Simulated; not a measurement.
# Molecular dynamics of C5H10O

The input (input.yaml):

```yaml
crystal:
  periodic: [false, false, false]
  atoms:
    - { symbol: C, position_ang: [1.127533, -1.035063, 1.50886] }
    - { symbol: C, position_ang: [1.009655, -1.062097, -0.010808] }
    - { symbol: C, position_ang: [0.411593, -0.117797, -0.792333] }
    - { symbol: O, position_ang: [0.324111, -0.213301, -2.209141] }
    - { symbol: C, position_ang: [-0.276281, 1.17542, -0.30821] }
    - { symbol: C, position_ang: [-1.823194, 1.01429, -0.174281] }
    - { symbol: H, position_ang: [0.721927, -0.098242, 1.932355] }
    - { symbol: H, position_ang: [0.576009, -1.882028, 1.970228] }
    - { symbol: H, position_ang: [2.186914, -1.126571, 1.828714] }
    - { symbol: H, position_ang: [1.452323, -1.943909, -0.509569] }
    - { symbol: H, position_ang: [0.790076, -1.12171, -2.394529] }
    - { symbol: H, position_ang: [-0.057011, 1.98262, -1.038925] }
    - { symbol: H, position_ang: [0.152471, 1.479365, 0.66729] }
    - { symbol: H, position_ang: [-2.266448, 0.722939, -1.144676] }
    - { symbol: H, position_ang: [-2.070663, 0.235495, 0.570861] }
    - { symbol: H, position_ang: [-2.281815, 1.96809, 0.148464] }
basis:
  gaussian: { orbitals: STO-3G }
hamiltonian:
  xc: pbe
md:
  timestep: 1.0
  n_steps: 250
  ensemble: nve
  temperature: 700.0
  initial_velocities: maxwell_boltzmann
  seed: 668756
scf:
  lower_state_search: "off"
```

Run as:

```bash
$ dft run input.yaml --threads 1 --pin off --max-ram 2048MiB --backend cpu --events-out ev --progress --plain --runs-dir out
```

It starts from a relaxed structure.

Output, in part (one step line in 5, the closing report, with atoms numbered from 0):

```
md step     0: t =     0.00 fs  T =   700.0 K  F+E_penalty+E_count = -7292.66910582 eV  E_kin = 1.266748 eV  conserved = -7291.40235783 eV  (15 SCF iters)
md step     5: t =     5.00 fs  T =   279.1 K  F+E_penalty+E_count = -7291.89158653 eV  E_kin = 0.504997 eV  conserved = -7291.38658916 eV  (20 SCF iters)
md step    10: t =    10.00 fs  T =   499.9 K  F+E_penalty+E_count = -7292.30291461 eV  E_kin = 0.904574 eV  conserved = -7291.39834104 eV  (19 SCF iters)
md step    15: t =    15.00 fs  T =   357.0 K  F+E_penalty+E_count = -7292.03284319 eV  E_kin = 0.646065 eV  conserved = -7291.38677804 eV  (19 SCF iters)
md step    20: t =    20.00 fs  T =   467.5 K  F+E_penalty+E_count = -7292.23899677 eV  E_kin = 0.846086 eV  conserved = -7291.39291095 eV  (19 SCF iters)
md step    25: t =    25.00 fs  T =   361.5 K  F+E_penalty+E_count = -7292.03804566 eV  E_kin = 0.654108 eV  conserved = -7291.38393739 eV  (20 SCF iters)
md step    30: t =    30.00 fs  T =   386.4 K  F+E_penalty+E_count = -7292.08473097 eV  E_kin = 0.699177 eV  conserved = -7291.38555368 eV  (20 SCF iters)
md step    35: t =    35.00 fs  T =   342.0 K  F+E_penalty+E_count = -7292.00009636 eV  E_kin = 0.618861 eV  conserved = -7291.38123553 eV  (20 SCF iters)
md step    40: t =    40.00 fs  T =   359.8 K  F+E_penalty+E_count = -7292.03083723 eV  E_kin = 0.651078 eV  conserved = -7291.37975921 eV  (19 SCF iters)
md step    45: t =    45.00 fs  T =   378.0 K  F+E_penalty+E_count = -7292.06434477 eV  E_kin = 0.683975 eV  conserved = -7291.38037012 eV  (19 SCF iters)
md step    50: t =    50.00 fs  T =   271.8 K  F+E_penalty+E_count = -7291.86607352 eV  E_kin = 0.491829 eV  conserved = -7291.37424411 eV  (20 SCF iters)
md step    55: t =    55.00 fs  T =   311.9 K  F+E_penalty+E_count = -7291.94077523 eV  E_kin = 0.564441 eV  conserved = -7291.37633411 eV  (20 SCF iters)
md step    60: t =    60.00 fs  T =   409.5 K  F+E_penalty+E_count = -7292.11517198 eV  E_kin = 0.741107 eV  conserved = -7291.37406524 eV  (19 SCF iters)
md step    65: t =    65.00 fs  T =   335.4 K  F+E_penalty+E_count = -7291.98049898 eV  E_kin = 0.606988 eV  conserved = -7291.37351090 eV  (20 SCF iters)
md step    70: t =    70.00 fs  T =   279.8 K  F+E_penalty+E_count = -7291.87568812 eV  E_kin = 0.506414 eV  conserved = -7291.36927436 eV  (20 SCF iters)
md step    75: t =    75.00 fs  T =   251.5 K  F+E_penalty+E_count = -7291.82441000 eV  E_kin = 0.455201 eV  conserved = -7291.36920886 eV  (20 SCF iters)
md step    80: t =    80.00 fs  T =   342.0 K  F+E_penalty+E_count = -7291.98870115 eV  E_kin = 0.618846 eV  conserved = -7291.36985512 eV  (20 SCF iters)
md step    85: t =    85.00 fs  T =   293.0 K  F+E_penalty+E_count = -7291.89788246 eV  E_kin = 0.530175 eV  conserved = -7291.36770718 eV  (20 SCF iters)
md step    90: t =    90.00 fs  T =   370.3 K  F+E_penalty+E_count = -7292.04067431 eV  E_kin = 0.670113 eV  conserved = -7291.37056163 eV  (19 SCF iters)
md step    95: t =    95.00 fs  T =   181.8 K  F+E_penalty+E_count = -7291.69451056 eV  E_kin = 0.328989 eV  conserved = -7291.36552161 eV  (19 SCF iters)
md step   100: t =   100.00 fs  T =   401.8 K  F+E_penalty+E_count = -7292.10023362 eV  E_kin = 0.727066 eV  conserved = -7291.37316762 eV  (19 SCF iters)
md step   105: t =   105.00 fs  T =   256.3 K  F+E_penalty+E_count = -7291.83067666 eV  E_kin = 0.463771 eV  conserved = -7291.36690523 eV  (20 SCF iters)
md step   110: t =   110.00 fs  T =   347.5 K  F+E_penalty+E_count = -7292.00172194 eV  E_kin = 0.628895 eV  conserved = -7291.37282658 eV  (20 SCF iters)
md step   115: t =   115.00 fs  T =   184.4 K  F+E_penalty+E_count = -7291.70054216 eV  E_kin = 0.333677 eV  conserved = -7291.36686539 eV  (20 SCF iters)
md step   120: t =   120.00 fs  T =   405.5 K  F+E_penalty+E_count = -7292.10625597 eV  E_kin = 0.733837 eV  conserved = -7291.37241922 eV  (19 SCF iters)
md step   125: t =   125.00 fs  T =   280.5 K  F+E_penalty+E_count = -7291.87430200 eV  E_kin = 0.507536 eV  conserved = -7291.36676568 eV  (19 SCF iters)
md step   130: t =   130.00 fs  T =   356.8 K  F+E_penalty+E_count = -7292.01657491 eV  E_kin = 0.645667 eV  conserved = -7291.37090773 eV  (20 SCF iters)
md step   135: t =   135.00 fs  T =   232.7 K  F+E_penalty+E_count = -7291.78832223 eV  E_kin = 0.421094 eV  conserved = -7291.36722804 eV  (19 SCF iters)
md step   140: t =   140.00 fs  T =   286.8 K  F+E_penalty+E_count = -7291.88829125 eV  E_kin = 0.519036 eV  conserved = -7291.36925540 eV  (20 SCF iters)
md step   145: t =   145.00 fs  T =   338.6 K  F+E_penalty+E_count = -7291.98424336 eV  E_kin = 0.612826 eV  conserved = -7291.37141749 eV  (19 SCF iters)
md step   150: t =   150.00 fs  T =   326.9 K  F+E_penalty+E_count = -7291.96307846 eV  E_kin = 0.591599 eV  conserved = -7291.37147904 eV  (20 SCF iters)
md step   155: t =   155.00 fs  T =   276.8 K  F+E_penalty+E_count = -7291.87465382 eV  E_kin = 0.500980 eV  conserved = -7291.37367380 eV  (20 SCF iters)
md step   160: t =   160.00 fs  T =   244.0 K  F+E_penalty+E_count = -7291.81398278 eV  E_kin = 0.441474 eV  conserved = -7291.37250865 eV  (21 SCF iters)
md step   165: t =   165.00 fs  T =   390.8 K  F+E_penalty+E_count = -7292.08392654 eV  E_kin = 0.707144 eV  conserved = -7291.37678291 eV  (20 SCF iters)
md step   170: t =   170.00 fs  T =   350.5 K  F+E_penalty+E_count = -7292.01041633 eV  E_kin = 0.634333 eV  conserved = -7291.37608306 eV  (18 SCF iters)
md step   175: t =   175.00 fs  T =   263.5 K  F+E_penalty+E_count = -7291.85224530 eV  E_kin = 0.476923 eV  conserved = -7291.37532218 eV  (20 SCF iters)
md step   180: t =   180.00 fs  T =   357.4 K  F+E_penalty+E_count = -7292.02487640 eV  E_kin = 0.646713 eV  conserved = -7291.37816348 eV  (19 SCF iters)
md step   185: t =   185.00 fs  T =   334.8 K  F+E_penalty+E_count = -7291.98223011 eV  E_kin = 0.605889 eV  conserved = -7291.37634135 eV  (20 SCF iters)
md step   190: t =   190.00 fs  T =   393.6 K  F+E_penalty+E_count = -7292.09201277 eV  E_kin = 0.712240 eV  conserved = -7291.37977269 eV  (20 SCF iters)
md step   195: t =   195.00 fs  T =   300.9 K  F+E_penalty+E_count = -7291.92268085 eV  E_kin = 0.544538 eV  conserved = -7291.37814322 eV  (20 SCF iters)
md step   200: t =   200.00 fs  T =   369.0 K  F+E_penalty+E_count = -7292.05045372 eV  E_kin = 0.667831 eV  conserved = -7291.38262302 eV  (20 SCF iters)
md step   205: t =   205.00 fs  T =   307.7 K  F+E_penalty+E_count = -7291.93570463 eV  E_kin = 0.556851 eV  conserved = -7291.37885404 eV  (20 SCF iters)
md step   210: t =   210.00 fs  T =   456.5 K  F+E_penalty+E_count = -7292.20939686 eV  E_kin = 0.826098 eV  conserved = -7291.38329885 eV  (19 SCF iters)
md step   215: t =   215.00 fs  T =   254.7 K  F+E_penalty+E_count = -7291.83805794 eV  E_kin = 0.460978 eV  conserved = -7291.37707950 eV  (20 SCF iters)
md step   220: t =   220.00 fs  T =   360.8 K  F+E_penalty+E_count = -7292.03376375 eV  E_kin = 0.652987 eV  conserved = -7291.38077724 eV  (19 SCF iters)
md step   225: t =   225.00 fs  T =   308.2 K  F+E_penalty+E_count = -7291.93299989 eV  E_kin = 0.557779 eV  conserved = -7291.37522099 eV  (19 SCF iters)
md step   230: t =   230.00 fs  T =   456.5 K  F+E_penalty+E_count = -7292.20625388 eV  E_kin = 0.826033 eV  conserved = -7291.38022134 eV  (20 SCF iters)
md step   235: t =   235.00 fs  T =   229.0 K  F+E_penalty+E_count = -7291.78628826 eV  E_kin = 0.414381 eV  conserved = -7291.37190746 eV  (20 SCF iters)
md step   240: t =   240.00 fs  T =   343.0 K  F+E_penalty+E_count = -7291.99915818 eV  E_kin = 0.620702 eV  conserved = -7291.37845665 eV  (20 SCF iters)
md step   245: t =   245.00 fs  T =   294.8 K  F+E_penalty+E_count = -7291.90700798 eV  E_kin = 0.533499 eV  conserved = -7291.37350873 eV  (20 SCF iters)
md step   250: t =   250.00 fs  T =   372.0 K  F+E_penalty+E_count = -7292.05255893 eV  E_kin = 0.673163 eV  conserved = -7291.37939554 eV  (20 SCF iters)
Total energy: -7292.05258757 eV, -267.9779898625 hartree
Atom 0 at     1.468586    -1.074380     1.546569 Å, force    -1.435192    -2.128388    -2.826138 eV/Å
Atom 1 at     1.137646    -1.082415    -0.019872 Å, force     0.018642     1.854943     2.119232 eV/Å
Atom 2 at     0.373899    -0.181555    -0.686443 Å, force    -1.291105     1.265392     0.815760 eV/Å
Atom 3 at     0.073159    -0.237358    -2.057906 Å, force     0.922707    -1.106933    -1.179584 eV/Å
Atom 4 at    -0.424263     1.040938    -0.055505 Å, force     1.851722    -0.041024    -1.777820 eV/Å
Atom 5 at    -1.846429     1.279464    -0.676563 Å, force     1.264154    -2.574050     1.855617 eV/Å
Atom 6 at     0.912653    -0.287886     2.067867 Å, force     0.275199     0.473653     0.213484 eV/Å
Atom 7 at     0.974801    -2.065911     1.816723 Å, force     1.105008     0.823298     0.682309 eV/Å
Atom 8 at     2.573606    -1.074899     1.694507 Å, force    -0.454414     0.033334     0.386621 eV/Å
Atom 9 at     1.580670    -1.844407    -0.621025 Å, force     0.869047    -1.346488    -0.562875 eV/Å
Atom 10 at     0.702933    -1.032438    -2.394173 Å, force    -0.813083     0.886775     0.333123 eV/Å
Atom 11 at     0.181010     1.972901    -0.247915 Å, force    -0.209102    -0.451507    -0.005089 eV/Å
Atom 12 at    -0.355057     0.884284     1.016471 Å, force    -0.817895     0.024571     0.949481 eV/Å
Atom 13 at    -1.794482     1.386316    -1.741662 Å, force     0.058708     0.088187    -1.308663 eV/Å
Atom 14 at    -2.482919     0.420259    -0.380369 Å, force    -0.175835     0.228709    -0.390169 eV/Å
Atom 15 at    -2.205984     2.152691    -0.209810 Å, force    -1.168562     1.969528     0.694712 eV/Å
Dipole moment:     0.072041    -0.080969    -0.024357 e Å
```

The run went to its last step. The conserved energy stayed within 2.6 meV per atom of its start (net change 1.4 meV per atom), so there is no drift, though single steps change it by up to 26 meV in the whole system, a sign of fast motions only just resolved. Over the second half the temperature averaged 0.49 of the 700 K drawn at the start: a run that starts near a minimum puts about half its kinetic energy into the potential. A run of 0.25 ps of so small a system gives no equilibrium averages. Limits of this set-up: minimal basis.

The same pairs are bonded in the first frame and the last. Pairs count as bonded within 1.25 times the sum of covalent radii (0.12 Å more for H–H).

Last frame:

```xyz
16
Properties=species:S:1:pos:R:3
C 1.469 -1.074 1.547
C 1.138 -1.082 -0.020
C 0.374 -0.182 -0.686
O 0.073 -0.237 -2.058
C -0.424 1.041 -0.056
C -1.846 1.280 -0.677
H 0.913 -0.288 2.068
H 0.975 -2.066 1.817
H 2.574 -1.075 1.694
H 1.581 -1.844 -0.621
H 0.703 -1.032 -2.394
H 0.181 1.973 -0.248
H -0.355 0.884 1.016
H -1.794 1.386 -1.742
H -2.483 0.420 -0.380
H -2.206 2.153 -0.210
```

Run time: 10 min on 1 thread of Arm Neoverse V1 (shared host), peak memory 0.07 GiB.
